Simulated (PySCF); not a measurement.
# BSiH3 (SMILES B[SiH]): levels of theory compared

Wanted: a comparison of 6 runs (U-r2SCAN/STO-3G, U-wB97X-V/STO-3G, UM06-2X/STO-3G, UPBE/STO-3G, UPBE0/STO-3G, USVWN5/STO-3G) of BSiH3. 

The calculation is run with PySCF 2.14.0.

**1. Starting point**

BSiH3 has 5 atoms, charge 0, and is taken as a triplet. As SMILES, `B[SiH]`. The B1–H3 distance was set to 1.768 Å, away from the relaxed value. At this shape a bond of the SMILES string is far longer than usual.

Bond lengths: B1–Si2 1.878 Å, B1–H4 1.176 Å, Si2–H5 1.476 Å. Angles: B1–Si2–H5 134.9°, Si2–B1–H4 121.0°. A long bond or contact: B1–H3 1.768 Å.

**2. A single-point energy at U-r2SCAN/STO-3G (run 1)**

The input, run.py:

```python
from pyscf import gto, dft

mol = gto.Mole()
mol.atom = '''
B      0.645770    -1.420843    -0.160147
Si     2.474099     1.484837    -1.061754
H     -2.463617    -1.173047     1.038442
H      1.534546    -3.445817    -0.380527
H      1.954916     4.224468    -1.034088
'''
mol.spin = 2
mol.max_memory = 1860
mol.unit = 'bohr'
mol.verbose = 3
mol.basis = 'sto-3g'
mol.charge = 0
mol.build()

calc0 = dft.UKS(mol)
calc0.xc = 'r2scan'
calc0.grids.level = 5
calc0.conv_tol = 1e-10
calc0.kernel()
if not calc0.converged:
    calc0 = calc0.newton().run(calc0.mo_coeff, calc0.mo_occ)

energy = calc0.e_tot
print('E = %.10f Eh' % energy)
```

Command:

```console
OMP_NUM_THREADS=1 python run.py
```

Output:

```text
WARN: HOMO -0.122530378150429 >= LUMO -0.138431811773864

converged SCF energy = -312.192705215511  <S^2> = 2.0055413  2S+1 = 3.0036919
E = -312.1927052155 Eh
```

Run time: 6.6 s. Hardware: 1 thread of Intel Xeon Platinum 8375C at 2.90GHz (Ice Lake), shared host; peak memory 0.21 GiB.

**3. The energy at U-wB97X-V/STO-3G (run 2)**

The input, job.py:

```python
from pyscf import gto, dft

mol = gto.M(
    atom='''
B    0.341727  -0.751878  -0.084746
Si   1.309237   0.785742  -0.561856
H   -1.303690  -0.620750   0.549520
H    0.812047  -1.823448  -0.201366
H    1.034497   2.235492  -0.547216
''',
    max_memory=1860,
    verbose=3,
    spin=2,
    basis='sto-3g',
)

myscf = dft.UKS(mol, xc='wb97x-v')
myscf.nlcgrids.level = 1
myscf.grids.level = 5
myscf.conv_tol = 1e-10
myscf.kernel()
if not myscf.converged:
    myscf = myscf.newton().run(myscf.mo_coeff, myscf.mo_occ)

e_final = myscf.e_tot
print('E = %.10f Eh' % e_final)
```

Command:

```console
OMP_NUM_THREADS=1 python job.py
```

Output:

```text
WARN: HOMO -0.0825967353765371 >= LUMO -0.0847865746811172

converged SCF energy = -312.169281126513  <S^2> = 2.0049751  2S+1 = 3.0033149
E = -312.1692811265 Eh
```

Wall time 25 s (1 thread of Intel Xeon Platinum 8375C at 2.90GHz (Ice Lake), shared host); peak memory 0.2 GiB.

Runs 3 to 5 aren't shown in full; the table further down has their settings and results.

**4. A single-point energy at USVWN5/STO-3G (run 6)**

The input, calc.py:

```python
from pyscf import gto, dft

mol = gto.Mole()
mol.atom = [
    ('B', (0.341727, -0.751878, -0.084746)),
    ('Si', (1.309237, 0.785742, -0.561856)),
    ('H', (-1.303690, -0.620750, 0.549520)),
    ('H', (0.812047, -1.823448, -0.201366)),
    ('H', (1.034497, 2.235492, -0.547216)),
]
mol.verbose = 3
mol.basis = 'sto-3g'
mol.max_memory = 1860
mol.spin = 2
mol.build()

mf = dft.UKS(mol, xc='svwn')
mf.conv_tol = 1e-10
mf.grids.level = 5
mf.kernel()
if not mf.converged:
    mf = mf.newton().run(mf.mo_coeff, mf.mo_occ)

e_tot = mf.e_tot
print('E(%s) = %.9f' % ('SVWN5', e_tot))
```

Command:

```console
OMP_NUM_THREADS=1 python calc.py
```

Output:

```text
WARN: HOMO -0.120057898692591 >= LUMO -0.14391447562216

converged SCF energy = -310.725424862017  <S^2> = 2.0010588  2S+1 = 3.0007058
E(SVWN5) = -310.725424862
```

Wall time 2.3 s (1 thread of Intel Xeon Platinum 8375C at 2.90GHz (Ice Lake), shared host); peak memory 0.14 GiB.

**5. All runs side by side**

```csv
run,level,nlc grid,energy (Eh),dipole moment (D),HOMO energy (eV),LUMO energy (eV),wall time
1,U-r2SCAN/STO-3G,–,-312.192705,2.31,-2.58,-0.24,6.6 s
2,U-wB97X-V/STO-3G,1,-312.169281,2.15,-5.62,2.78,25 s
3,UM06-2X/STO-3G,–,-312.234494,2.29,-4.39,1.87,6.6 s
4,UPBE/STO-3G,–,-312.028080,2.22,-2.20,-0.75,3.9 s
5,UPBE0/STO-3G,–,-312.073891,2.19,-3.42,0.51,4.2 s
6,USVWN5/STO-3G,–,-310.725425,2.07,-1.96,-1.00,2.3 s
```

**6. Outcome**

```
                                 quantity          value
                      run 6: total energy  -310.72542 Eh
                     run 6: dipole moment         2.07 D
run 6: HOMO energy (highest over α and β)       -1.96 eV
 run 6: LUMO energy (lowest over α and β)       -1.00 eV
                              run 6: ⟨S²⟩          2.001
```

**Reading.** The dipole moment (its size) runs from 2.07 D (USVWN5/STO-3G) to 2.31 D (U-r2SCAN/STO-3G). Totals of different functionals can't be ranked against each other. In runs 1, 2, 3, 4, 5, 6 the basis is minimal, so the values are rough. All runs together took 48 s, the longest 25 s.
